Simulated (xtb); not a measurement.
xtb input:

```bash
xtb mol.xyz --gfn 2 --sp --chrg 0 --uhf 2
```
mol.xyz:
```
5

C      0.00913574     0.00173503    -1.20562697
C     -0.00077797    -0.00014775     0.10266711
H      0.02818759     0.94008178    -1.73766571
H     -0.00183081    -0.93507619    -1.74059173
O     -0.00956292    -0.00181616     1.26200208
```

**Question.** What final total energy does it print?

**Answer.** -9.16101 Eh (GFN2-xTB). This is ketene (H2C=C=O) with two unpaired electrons: an excited triplet, not relaxed from the given geometry. Ketene's ground state is a closed-shell singlet.
